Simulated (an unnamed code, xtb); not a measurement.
One start relaxed at several levels (xtb for GFN2-xTB, else the unnamed code in def2-TZVP; correlated levels with the program's default frozen cores; the unnamed code runs restricted): C4H6 (intended: SMILES CC1C=C1), H7 moved onto C4.

```xyz
10

C      0.4346    -0.8806     1.2119
C      0.1986    -0.4145    -0.2226
C      0.2452     0.9754    -0.3930
C     -1.0170     0.2536    -0.4199
H      1.5260    -0.9809     1.3879
H      0.0162    -0.1773     1.9671
H     -0.6728     0.0963    -1.4741
H      0.5612    -1.0165    -1.0815
H      0.8047     1.9018    -0.4569
H     -2.0966     0.2425    -0.5188
```
Charge 0, spin multiplicity 1.

MP2 started from a stationary point reached with PBE-D3(BJ)/def2-TZVP. Bonds are judged by distance (1.2 times the sum of covalent radii, 1.32 for bridging hydrogen, 1.5 where pieces are held stiffly; atoms across a flat four-ring of two O, N, S or halogen bridges, and doubly bridged s-block atoms, are not joined).

```csv
level,first stationary point,lowering from it (kcal/mol),final structure,point group,C–C bonds (Å),C–H bonds (Å),lowest mode (cm⁻¹),"rough cost (core-s, shared machine)"
GFN2-xTB,minimum,0.0,C1[C@H]2C[C@@H]12,C2v,1.481 to 1.496,1.068 to 1.085,463,-
PBE-D3(BJ),minimum,0.0,C1[C@H]2C[C@@H]12,C2v,1.495 to 1.499,1.085 to 1.098,412,200
MP2,minimum,0.0,C1[C@H]2C[C@@H]12,C2v,(withheld),(withheld),(withheld),300 (from a pre-relaxed start)
```

Task: Estimate the withheld MP2 entries.

Result: 
- MP2, C–C bonds (Å): 1.494 to 1.500
- MP2, C–H bonds (Å): 1.076 to 1.089
- MP2, lowest mode (cm⁻¹): 416

GFN2-xTB: The intended structure (SMILES CC1C=C1) lies 13.2 kcal/mol higher at this level.
PBE-D3(BJ): Another start of this set ends 6.86 kcal/mol lower at this level (C#CCC; Cs).
MP2: Another start of this set ends 11.5 kcal/mol lower at this level (C#CCC; Cs).
